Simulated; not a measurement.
## Two structures, one formula

Two relaxed structures of C₂H₂NS (charge -1), closed shell (PBE0-D4/def2-TZVPD; forces vanish, vibrations not checked).

A:

| atom | x (Å) | y (Å) | z (Å) |
| --- | --- | --- | --- |
| N1 | 0.3415 | -0.6488 | 0.6019 |
| C2 | -0.0474 | 0.3176 | -0.1701 |
| C3 | -0.4380 | 1.3226 | -0.7759 |
| S4 | -0.6488 | -1.9282 | 1.2903 |
| H5 | -0.6277 | 1.6595 | -1.7757 |
| H6 | 1.3232 | -0.6962 | 0.8182 |

B:

```
6
angstrom
N -0.1846 1.2060 -0.8298
C -0.0458 0.2433 -0.0087
C 0.6084 -0.3317 1.0471
S -0.9269 -1.3213 0.3846
H -0.9973 1.0471 -1.4172
H 1.5462 -0.8434 0.8240
```

Computed with an electronic-structure code (basis: def2-TZVPPD); correlated methods freeze the cores. B3LYP uses VWN-RPA correlation.

**Question.** Which structure is lower at CCSD(T), and by how much? (Judge from chemistry; the value comes from the calculation.)

**Answer.** Computed: B, by 19.4 kJ/mol (electronic energy, against the other). By their contacts, A is C₂H₂NS ([CH][C][NH][S]), total charge -1 and B is C₂H₂NS ([NH][C]1[CH][S]1), total charge -1.

**Question.** Do the other methods give the same order? (Judge from chemistry; the calculation decides.)

**Answer.** The calculation gives: Not all: HF gives the other order.

```json
{"method": "PBE-D4", "E(B) − E(A) (kJ/mol)": "-38.0"}
{"method": "r2SCAN-D4", "E(B) − E(A) (kJ/mol)": "-38.3"}
{"method": "PBE0-D4", "E(B) − E(A) (kJ/mol)": "-32.4"}
{"method": "B3LYP-D4", "E(B) − E(A) (kJ/mol)": "-13.1"}
{"method": "wB97M-V", "E(B) − E(A) (kJ/mol)": "-17.2"}
{"method": "HF", "E(B) − E(A) (kJ/mol)": "14.0"}
{"method": "MP2", "E(B) − E(A) (kJ/mol)": "-28.0"}
{"method": "CCSD", "E(B) − E(A) (kJ/mol)": "-10.3"}
{"method": "CCSD(T)", "E(B) − E(A) (kJ/mol)": "-19.4"}
```

No T1 diagnostic of these runs exceeds 0.019.

Labels in which every atom is bracketed show which atoms are joined, not bond orders.

For scale, one of the runs: CCSD(T)/def2-TZVPPD, 196 basis functions, launched by `dft run in.yaml --threads 2 --pin off --events-out ev --progress --plain --max-ram 4352MiB`. Hardware: 2 CPU threads of an Arm Neoverse V1, shared host. Wall time 76 s; peak host memory 2.3 GiB.
